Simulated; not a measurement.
# Relaxing SbPb

The calculation used DFT PBE, scalar-relativistic, plane waves, PAW. Cutoff 420 eV, Γ-centred k mesh, Gaussian smearing, no spin polarisation in the final step.

The start puts SbPb on the MnP structure type (Pnma, No. 62), with Sb in place of Mn, Pb in place of P, at a guessed volume.

```
Sb Pb
1.0
     6.98301    0.00000    0.00000
     0.00000    4.21237    0.00000
     0.00000    0.00000    7.85389
Sb Pb
4 4
Direct
  0.99500 0.75000 0.20000
  0.00500 0.25000 0.80000
  0.50500 0.25000 0.70000
  0.49500 0.75000 0.30000
  0.81000 0.75000 0.57000
  0.19000 0.25000 0.43000
  0.69000 0.25000 0.07000
  0.31000 0.75000 0.93000
```

Cell and atoms relax at zero pressure; the relaxation can't lower the symmetry of the start. After a coarse first stage the cell is made exact in the group found at 0.06 Å.

Formation energies are uncorrected and refer to the elements' standard structures at the same level.

Question: Describe the relaxed structure.

Answer: It keeps Pnma (No. 62), but not the shape of the type it started on. Conventional cell: a = 6.469 Å, b = 4.985 Å, c = 8.695 Å. Sb has 2 Sb at 3.23 Å and 6 Pb at 3.25–3.37 Å; around Pb lie 6 Sb at 3.25–3.37 Å.

```
Sb Pb
1.0
     6.46864    0.00000    0.00000
     0.00000    4.98489    0.00000
     0.00000    0.00000    8.69458
Sb Pb
4 4
Direct
  0.00240 0.75000 0.24895
  0.99760 0.25000 0.75105
  0.49760 0.25000 0.74895
  0.50240 0.75000 0.25105
  0.76879 0.75000 0.58248
  0.23121 0.25000 0.41752
  0.73121 0.25000 0.08248
  0.26879 0.75000 0.91752
```

Question: What are its volume, energy, density and gap?

Answer: The volume per atom is 35.05 Å³, the density is 7.79 g/cm³ and the energy over the elements is 0.06 eV/atom. The gap on the 6×8×6 mesh is 0 eV (a metal).

The final run used a 6×8×6 mesh on its 8-atom cell and 0.10 eV smearing. For metals, differences of a few meV/atom aren't resolved. Spin–orbit coupling is left out. Symmetry constrained the relaxation, so the result can be a saddle point. The steps took roughly 20 core-minutes in all.